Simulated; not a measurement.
Zinc-blende HgS (metastable phase), treated with r²SCAN+rVV10 (plane waves, PAW).

The input as run:

Input:
```yaml
crystal:
  lattice:
    - [0.0, 2.9474918186, 2.9474918186]
    - [2.9474918186, 0.0, 2.9474918186]
    - [2.9474918186, 2.9474918186, 0.0]
  atoms:
    - { symbol: Hg, position: [0.0, 0.0, 0.0] }
    - { symbol: S, position: [0.25, 0.25, 0.25] }
basis:
  ecutwfc: 560
  ecutrho_ratio: 4
  xc_grid: 3
kpoints:
  mp_grid: { grid: [10, 10, 10] }
  band_path:
    path:
      - [0.0, 0.0, 0.0]
      - [-0.05, -0.05, 0.0]
      - [-0.1, -0.1, 0.0]
      - [-0.15, -0.15, 0.0]
      - [-0.2, -0.2, 0.0]
      - [-0.25, -0.25, 0.0]
      - [-0.3, -0.3, 0.0]
      - [-0.35, -0.35, 0.0]
      - [-0.4, -0.4, 0.0]
      - [-0.45, -0.45, 0.0]
      - [-0.5, -0.5, 0.0]
      - [-0.458333, -0.458333, 0.083333]
      - [-0.416667, -0.416667, 0.166667]
      - [-0.375, -0.375, 0.25]
      - [-0.375, 0.0, 0.375]
      - [-0.340909, 0.0, 0.340909]
      - [-0.306818, 0.0, 0.306818]
      - [-0.272727, 0.0, 0.272727]
      - [-0.238636, 0.0, 0.238636]
      - [-0.204545, 0.0, 0.204545]
      - [-0.170455, 0.0, 0.170455]
      - [-0.136364, 0.0, 0.136364]
      - [-0.102273, 0.0, 0.102273]
      - [-0.068182, 0.0, 0.068182]
      - [-0.034091, 0.0, 0.034091]
      - [0.0, 0.0, 0.055556]
      - [0.0, 0.0, 0.111111]
      - [0.0, 0.0, 0.166667]
      - [0.0, 0.0, 0.222222]
      - [0.0, 0.0, 0.277778]
      - [0.0, 0.0, 0.333333]
      - [0.0, 0.0, 0.388889]
      - [0.0, 0.0, 0.444444]
      - [0.0, 0.0, 0.5]
      - [-0.071429, -0.035714, 0.464286]
      - [-0.142857, -0.071429, 0.428571]
      - [-0.214286, -0.107143, 0.392857]
      - [-0.285714, -0.142857, 0.357143]
      - [-0.357143, -0.178571, 0.321429]
      - [-0.428571, -0.214286, 0.285714]
      - [-0.5, -0.25, 0.25]
      - [-0.5, -0.3125, 0.1875]
      - [-0.5, -0.375, 0.125]
      - [-0.5, -0.4375, 0.0625]
    npoints: 1
hamiltonian:
  xc: r2scan
  dispersion: rvv10
  pseudopotentials: { kind: paw }
scf:
  occupations: { method: fermi_dirac, width: 0.01 }
  convergence: { dr2_threshold: 0.0000000002 }
output:
  forces: true
  stress: true
  eigenvalues: true
  write_bands: true
```

The run printed, among other lines:

```
Crystal: 2 atoms, lattice volume = 51.214 Å³
Basis set: ecut = 560 eV, 1471 PW (Γ), exchange–correlation on 108×108×108 points (27 copies of the dense FFT grid, shifted against one another)
Bands: 17, of which v1, the nominal top of the filled ones, is band 13 counted from 1 (12 counted from 0)
Symmetry: 24 space group operations
Space group: F-43m (ITA 216), of the structure as read, at distance tolerance 3.7e-5 Å
k-points: 47 of 1000 (time reversal used)
Functional: x = r2scan, c = r2scan + rvv10(b = 11.95, C = 0.0093); τ floored in thin density (d = 2e-4 eV/Å³)
SCF iter   1: F=—  HF=-14730.269427 eV  |F-HF|=—  |Δ(HF+E_count)|=         —  Δρ=7.53e-3  dr2=2.32e-2  dr2_τ=2.49e-2
SCF iter   2: F=—  HF=-14730.273516 eV  |F-HF|=—  |Δ(HF+E_count)|=   4.09e-3  Δρ=3.72e-3  dr2=4.01e-3  dr2_τ=1.54e-3
  ...
SCF iter   7: F=—  HF=-14730.273168 eV  |F-HF|=—  |Δ(HF+E_count)|=   5.99e-9  Δρ=1.33e-6  dr2=6.22e-10  dr2_τ=9.35e-11
SCF iter   8: F=-14730.273168 eV  HF=-14730.273168 eV  |F-HF|=5.46e-12  |Δ(HF+E_count)|=  1.09e-10  Δρ=1.33e-7  dr2=5.19e-12  dr2_τ=1.14e-12
SCF 1 converged in 8 iterations: F = -14730.273168 eV  dr2 = 5.19e-12
SCF converged after 8 iterations
Free energy (F): -14730.273168 eV
Internal energy: -14730.273130 eV  (E = F + TS)
E sigma→0 (E₀):  -14730.273149 eV
Fermi energy:    7.708832 eV
--- Forces (eV/Å), atoms counted from 1 ---
  atom   1  Hg     0.00000000    -0.00000000    -0.00000000
  atom   2  S     -0.00000000     0.00000000     0.00000000
--- Stress (GPa, compression-positive) ---
        0.000019       0.000000       0.000000
        0.000000       0.000019       0.000000
       -0.000000       0.000000       0.000019
  P = ⅓ Tr σ = 0.0000 GPa (0.000 kbar)
```

The PAW data were made under PBE.

The result took around 16 core-seconds (rough).
